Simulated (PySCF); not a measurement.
# C2H3N (isocyanomethane) at 5 levels

Wanted: a comparison of 5 runs (HF/STO-3G, HF/def2-SVP, PBE0/cc-pVTZ, CCSD/6-31+G*, CCSD(T)/cc-pVTZ) of C2H3N (isocyanomethane). The job is set up through a Python script.

The results are computed with PySCF 2.14.0.

## 1. The molecule

C2H3N: 6 atoms, total charge 0, spin state singlet. As SMILES, `[C-]#[N+]C`. Geometry: relaxed at PBE0-D4/def2-TZVP.

Bond lengths: C1–N2 1.164 Å, N2–C3 1.409 Å, C3–H4 1.091 Å, C3–H5 1.091 Å, C3–H6 1.091 Å. Angles: C1–N2–C3 180.0°, N2–C3–H4 109.9°, N2–C3–H5 109.9°, N2–C3–H6 109.9°, H4–C3–H5 109.1°, H4–C3–H6 109.1°, H5–C3–H6 109.1°.

## 2. Energy and gradient at HF/STO-3G (run 1)

run.py reads:

```python
# isocyanomethane
import pyscf.grad
from pyscf import gto, scf

system = gto.M(
    atom='''
C      1.510723    -3.256376     1.670593
N      0.671250    -1.447152     0.742398
C     -0.344913     0.743399    -0.381385
H     -2.136865     0.295270    -1.296409
H      0.965367     1.479939    -1.792027
H     -0.665580     2.184920     1.056810
''',
    unit='bohr',
    verbose=4,
    max_memory=1860,
    basis='sto-3g',
    spin=0,
)

hf = scf.RHF(system)
hf.conv_tol = 1e-10
hf.kernel()
if not hf.converged:
    hf = hf.newton().run(hf.mo_coeff, hf.mo_occ)

energy = hf.e_tot
print(f'total energy: {energy:.8f} hartree')
grad = hf.Gradients().kernel()
hf.analyze()
```

Launch:

```sh
$ OMP_NUM_THREADS=1 python run.py
```

Log:

```text
PySCF version 2.14.0

[... 56 lines left out ...]
converged SCF energy = -130.231777371415
[... 17 lines left out ...]
Two-electron Energy =                  104.980664693782941
[... 6 lines left out ...]
MO #3   energy= -11.0012206442904  occ= 2
[... 4 lines left out ...]
MO #8   energy= -0.608861600065694 occ= 2
[... 4 lines left out ...]
MO #13  energy= 0.36913977461303   occ= 0
[... 4 lines left out ...]
MO #18  energy= 1.27469274698577   occ= 0
[... 27 lines left out ...]
Dipole moment(X, Y, Z, Debye): -1.09479,  2.35993, -1.21069
```

It took 2.1 s on 1 thread of Intel Xeon at 2.50GHz (Skylake/Cascade Lake), shared host; peak memory 0.12 GiB.

## 3. Energy and forces at HF/def2-SVP (run 2)

run.py reads:

```python
# isocyanomethane
import pyscf.grad
from pyscf import gto

system = gto.M(
    atom='''
C        0.799440      -1.723200       0.884040
N        0.355210      -0.765800       0.392860
C       -0.182520       0.393390      -0.201820
H       -1.130780       0.156250      -0.686030
H        0.510850       0.783150      -0.948300
H       -0.352210       1.156210       0.559240
''',
    basis='def2-svp',
    verbose=4,
    max_memory=1860,
    spin=0,
    charge=0,
)

mf = system.RHF()
mf.conv_tol = 1e-10
mf.kernel()
if not mf.converged:
    mf = mf.newton().run(mf.mo_coeff, mf.mo_occ)

e_tot = mf.e_tot
print('Final energy', e_tot)
grad = mf.Gradients().kernel()
dip = mf.dip_moment()
pop, q = mf.mulliken_pop()
```

Launch:

```sh
$ OMP_NUM_THREADS=1 python run.py
```

Log:

```text
PySCF version 2.14.0

[... 60 lines left out ...]
converged SCF energy = -131.795343213823
Final energy -131.7953432138226
[... 12 lines left out ...]
Dipole moment(X, Y, Z, Debye): -1.38835,  2.99272, -1.53533
[... 64 lines left out ...]
charge of    5H =      0.06793
```

Run time: 4.5 s. Hardware: 1 thread of Intel Xeon at 2.50GHz (Skylake/Cascade Lake), shared host; peak memory 0.13 GiB.

## 4. Energy and forces at PBE0/cc-pVTZ (run 3)

run.py reads:

```python
# isocyanomethane
from pyscf import gto, dft

mol = gto.M(
    atom='''
C      1.510723    -3.256376     1.670593
N      0.671250    -1.447152     0.742398
C     -0.344913     0.743399    -0.381385
H     -2.136865     0.295270    -1.296409
H      0.965367     1.479939    -1.792027
H     -0.665580     2.184920     1.056810
''',
    spin=0,
    max_memory=1860,
    verbose=4,
    basis='cc-pvtz',
    unit='bohr',
)

mf = dft.RKS(mol, xc='pbe0')
mf.grids.level = 5
mf.conv_tol = 1e-10
mf.kernel()
if not mf.converged:
    mf = mf.newton().run(mf.mo_coeff, mf.mo_occ)

e_tot = mf.e_tot
print(f'total energy: {e_tot:.8f} hartree')
grad = mf.nuc_grad_method().kernel()
mf.analyze()
```

Launch:

```sh
$ OMP_NUM_THREADS=1 python run.py
```

Log:

```text
PySCF version 2.14.0

[... 108 lines left out ...]
MO #12  energy= 0.0300871189441721 occ= 0
[... 23 lines left out ...]
MO #36  energy= 0.807994059614156  occ= 0
[... 23 lines left out ...]
MO #60  energy= 2.1951577175117    occ= 0
[... 23 lines left out ...]
MO #84  energy= 3.22558777144655   occ= 0
[... 23 lines left out ...]
MO #108 energy= 4.49685791496404   occ= 0
[... 23 lines left out ...]
MO #132 energy= 13.9330148807788   occ= 0
[... 141 lines left out ...]
Dipole moment(X, Y, Z, Debye): -1.47696,  3.18367, -1.63329
```

It took 79 s on 1 thread of Intel Xeon at 2.50GHz (Skylake/Cascade Lake), shared host; peak memory 1.4 GiB.

Run 4 isn't shown in full; the table further down has it.

## 5. The energy at CCSD(T)/cc-pVTZ (run 5)

job.py reads:

```python
from pyscf import gto, cc

mol = gto.M(
    atom='''
C      1.510723    -3.256376     1.670593
N      0.671250    -1.447152     0.742398
C     -0.344913     0.743399    -0.381385
H     -2.136865     0.295270    -1.296409
H      0.965367     1.479939    -1.792027
H     -0.665580     2.184920     1.056810
''',
    verbose=3,
    basis='cc-pvtz',
    unit='bohr',
    charge=0,
    max_memory=1860,
)

hf = mol.RHF()
hf.conv_tol = 1e-10
hf.kernel()
if not hf.converged:
    hf = hf.newton().run(hf.mo_coeff, hf.mo_occ)

mycc = cc.CCSD(hf, frozen=3)
mycc.kernel()
e_t = mycc.ccsd_t()
energy = mycc.e_tot + e_t
print('E(%s) = %.9f' % ('CCSD(T)', energy))
dip = hf.dip_moment()
pop, q = hf.mulliken_pop()
```

Launch:

```sh
$ OMP_NUM_THREADS=1 python job.py
```

Log:

```text
converged SCF energy = -131.942161095798
[... 3 lines left out ...]
Dipole moment(X, Y, Z, Debye): -1.37791,  2.97020, -1.52377
[... 139 lines left out ...]
charge of    5H =      0.11041
```

Wall time 2.2 min (1 thread of Intel Xeon at 2.50GHz (Skylake/Cascade Lake), shared host); peak memory 2.1 GiB.

## 6. The series

```csv
run,level,integration grid,task,energy (Eh),dipole moment (D) of the reference,HOMO energy (eV),LUMO energy (eV),wall time
1,HF/STO-3G,–,gradient,-130.231777,2.87,-10.43,10.04,2.1 s
2,HF/def2-SVP,–,gradient,-131.795343,3.64,-12.65,4.64,4.5 s
3,PBE0/cc-pVTZ,5,gradient,-132.599037,3.87,-8.63,0.82,79 s
4,CCSD/6-31+G* (spherical functions),–,energy,-132.321102,3.58,-12.86,1.86,6 s
5,CCSD(T)/cc-pVTZ,–,energy,-132.488691,3.61,-12.81,3.49,2.2 min
```

## 7. Summary of results

| quantity | value |
| --- | --- |
| run 5: total energy | -132.48869 Eh |
| run 5: dipole moment (Hartree–Fock density) | 3.61 D |
| run 5: HOMO energy (Hartree–Fock orbitals) | -12.81 eV |
| run 5: LUMO energy (Hartree–Fock orbitals) | 3.49 eV |
| run 5: HOMO–LUMO gap (Hartree–Fock orbitals) | 16.29 eV |
| run 5: correlation energy (3 core orbitals frozen) | -546.5 mEh |
| run 5: (T) correction | -24.25 mEh |
| run 5: T1 diagnostic | 0.014 |

**Reading.** Over runs 1, 2, 3 the dipole moment (its size) runs from 2.87 D (HF/STO-3G) to 3.87 D (PBE0/cc-pVTZ). The two ends differ in method and basis. Over runs 1, 2, 3 the HOMO–LUMO gap runs from 9.45 eV (PBE0/cc-pVTZ) to 20.47 eV (HF/STO-3G). In run 1 the basis is minimal, so the values are rough. All runs together took 3.8 min, the longest 2.2 min.
